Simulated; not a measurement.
A nudged elastic band was laid between two geometries of CH₈Si₂ (11 atoms, charge 0, multiplicity 1).

Level of theory: RKS B3LYP-D4/def2-SVP.

```yaml
movable_images: 9
climbing_image: yes
spring: 5.0 eV/Å²
optimiser: quadratic models (default)
start_path: through a guess of the saddle point
force_threshold: 0.03 eV/Å
iteration_limit: 60
end_points: relaxed
```

First end point:

```xyz
11
Properties=species:S:1:pos:R:3
Si 0.168 -0.118 0.583
H 0.139 -0.480 2.034
C 1.956 0.105 0.002
H 2.529 -0.827 0.132
H 1.989 0.382 -1.064
H 2.458 0.899 0.578
H -0.591 1.161 0.421
Si -0.912 -1.807 -0.649
H -2.311 -2.020 -0.169
H -0.961 -1.445 -2.100
H -0.167 -3.099 -0.520
```

Last end point:

```xyz
11
Properties=species:S:1:pos:R:3
Si -0.839 0.558 0.174
H 1.204 -0.277 1.508
C 1.987 -0.143 0.743
H 2.426 -1.122 0.508
H 1.592 0.291 -0.192
H 2.747 0.541 1.145
H -0.312 1.050 -1.178
Si -1.043 -1.672 -0.702
H -1.275 -2.702 0.357
H -2.279 -1.629 -1.556
H 0.089 -2.142 -1.561
```

What changes between the two ends?

Bonds broken: Si1–H2, Si1–C3. Bonds formed: H2–C3. CH8Si2 becomes CH4 + H4Si2.

What energy profile does the band end with?

The forces met the threshold. The highest image is number 7 of 0 to 10, 66.6 kcal/mol above the first end and 19.1 kcal/mol above the last; the last end lies 47.5 kcal/mol above the first. The profile has 2 maxima (images 3, 7) with wells between them (image 4): this band takes more than one step, which may be the mechanism or a detour left from its start path. A structure lower than the last end lies on the path between it and the top, so the climb from that side starts below the end, which may itself be a saddle point or a shallow side well. Neighbouring images differ by up to 2.0 eV, so the band resolves the path poorly. A vibrational analysis at the climbing image gives one clearly imaginary mode, 1150i cm⁻¹: a first-order saddle point. The orbitals stay closed-shell, which can raise the energy where a bond breaks towards radicals; this wasn't checked here.

```json
{"image": "0", "path coordinate (Å)": "0.00", "energy (kcal/mol)": "0.0", "Si1–H2 (Å)": "1.50", "Si1–C3 (Å)": "1.89", "H2–C3 (Å)": "2.79"}
{"image": "1", "path coordinate (Å)": "0.78", "energy (kcal/mol)": "0.3", "Si1–H2 (Å)": "1.50", "Si1–C3 (Å)": "1.89", "H2–C3 (Å)": "2.78"}
{"image": "2", "path coordinate (Å)": "1.55", "energy (kcal/mol)": "0.8", "Si1–H2 (Å)": "1.50", "Si1–C3 (Å)": "1.89", "H2–C3 (Å)": "2.78"}
{"image": "3", "path coordinate (Å)": "2.33", "energy (kcal/mol)": "0.9", "Si1–H2 (Å)": "1.50", "Si1–C3 (Å)": "1.89", "H2–C3 (Å)": "2.79"}
{"image": "4", "path coordinate (Å)": "3.10", "energy (kcal/mol)": "0.5", "Si1–H2 (Å)": "1.50", "Si1–C3 (Å)": "1.89", "H2–C3 (Å)": "2.79"}
{"image": "5", "path coordinate (Å)": "3.88", "energy (kcal/mol)": "0.8", "Si1–H2 (Å)": "1.49", "Si1–C3 (Å)": "1.89", "H2–C3 (Å)": "2.75"}
{"image": "6", "path coordinate (Å)": "4.65", "energy (kcal/mol)": "20.4", "Si1–H2 (Å)": "1.45", "Si1–C3 (Å)": "1.92", "H2–C3 (Å)": "2.21"}
{"image": "7", "path coordinate (Å)": "5.43", "energy (kcal/mol)": "66.6", "Si1–H2 (Å)": "1.53", "Si1–C3 (Å)": "2.35", "H2–C3 (Å)": "1.56"}
{"image": "8", "path coordinate (Å)": "6.25", "energy (kcal/mol)": "47.4", "Si1–H2 (Å)": "2.04", "Si1–C3 (Å)": "2.87", "H2–C3 (Å)": "1.13"}
{"image": "9", "path coordinate (Å)": "7.08", "energy (kcal/mol)": "47.2", "Si1–H2 (Å)": "2.19", "Si1–C3 (Å)": "3.00", "H2–C3 (Å)": "1.12"}
{"image": "10", "path coordinate (Å)": "7.91", "energy (kcal/mol)": "47.5", "Si1–H2 (Å)": "2.58", "Si1–C3 (Å)": "2.97", "H2–C3 (Å)": "1.10"}
```

What is the geometry of the highest image?


```xyz
11
Properties=species:S:1:pos:R:3
Si -0.487 0.401 0.331
H 0.632 0.335 1.373
C 1.771 -0.249 0.476
H 1.828 -1.255 0.909
H 1.973 -0.254 -0.600
H 2.446 0.448 0.990
H -0.097 1.412 -0.710
Si -0.868 -1.667 -0.719
H -0.789 -2.746 0.314
H -2.235 -1.692 -1.321
H 0.124 -1.981 -1.795
```

The band took 31 iterations and roughly 16 core-minutes.

Time of the run: 8.2 min on 2 threads of Arm Neoverse V1 (shared host), peak memory 0.18 GiB.
